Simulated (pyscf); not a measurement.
**Exchange through insertion of silver into Si–H: H₃C–Ag + SiH₄ -> H₃C–SiH₃ + AgH**

Gas phase, singlet surface, charge 0. Bonds broken: C1–Ag2, Si6–H7. Bonds formed: C1–Si6, Ag2–H7. Single points on ωB97X-D3(BJ)/def2-SVP structures (PySCF, gas phase).

Transition state (Å):

```xyz
10

C     -1.6541    -1.1989     0.6168
Ag     0.0625    -0.2988     1.4146
H     -1.4698    -1.7384    -0.3248
H     -2.5142    -0.5277     0.4700
H     -1.9274    -1.9373     1.3956
Si    -0.1221     1.1822    -0.3616
H      1.3781     0.6044     1.8294
H     -1.0611     0.7207    -1.4173
H     -0.6243     2.4330     0.2646
H      1.2296     1.3629    -0.9489
```

At the saddle silver binds CH₃, H and SiH₃ at once: Si–H is already broken and C–Si not yet formed. One imaginary mode, 191i cm⁻¹; descent along it reached the two sides named, in the forms told below.

```
bond    change  reactant side (Å)  saddle  product side
------  ------  -----------------  ------  ------------
C1–Ag2  breaks              2.088   2.096           2.6
Si6–H7  breaks              1.543     2.7           4.3
C1–Si6   forms                4.7     3.0         1.904
Ag2–H7   forms              1.830   1.649         1.635
```

Electronic energies relative to the separated reactants (kcal/mol):

| level | barrier | reaction energy | reverse barrier |
|---|---|---|---|
| ωB97X-D3(BJ)/def2-TZVP | 12.6 | -8.3 | 20.9 |
| PBE/def2-TZVP | 12.4 | -6.3 | 18.7 |
| r²SCAN/def2-TZVP | 9.2 | -7.3 | 16.5 |
| B3LYP-D3(BJ)/def2-TZVP | 18.1 | -6.6 | 24.8 |
| PBE0-D3(BJ)/def2-TZVP | 14.6 | -8.1 | 22.7 |
| M06-2X/def2-TZVP | 28.1 | -7.8 | 35.8 |
| ωB97M-D3(BJ)/def2-TZVP | 17.8 | -9.1 | 27.0 |
| HF/def2-TZVP | 46.9 | -10.8 | 57.7 |

With ωB97M-D3(BJ)/def2-TZVP energies and thermal terms (ideal gas, 1 atm, RRHO with modes under 100 cm⁻¹ raised to 100, one conformer, R ln 2 for chiral ones without a mode under 150 cm⁻¹), in kcal/mol:

| T (K) | ΔH‡ | ΔG‡ | ΔH | ΔG |
|---|---|---|---|---|
| 298 | 17.6 | 26.8 | -9.6 | -9.7 |
| 600 | 18.2 | 35.8 | -9.3 | -9.9 |
| 900 | 18.9 | 44.5 | -8.9 | -10.3 |
| 1200 | 19.6 | 52.9 | -8.5 | -10.9 |

On the reactant side the descent ends in an adduct with a Ag–Si, Ag–H contact, 14.3 kcal/mol under the separated species and 26.9 kcal/mol under the saddle at ωB97X-D3(BJ)/def2-TZVP. On the product side the descent ends in an adduct with a Ag–Si contact, 8.6 kcal/mol under the separated species and 29.5 kcal/mol under the saddle at ωB97X-D3(BJ)/def2-TZVP. What is counted as formed (Ag–H) is already present as a longer contact in the reactant adduct; forming that adduct is a step of its own. One saddle was located; it need not be the lowest between these sides. Elements past Kr carry the def2 core potentials, without spin-orbit coupling.
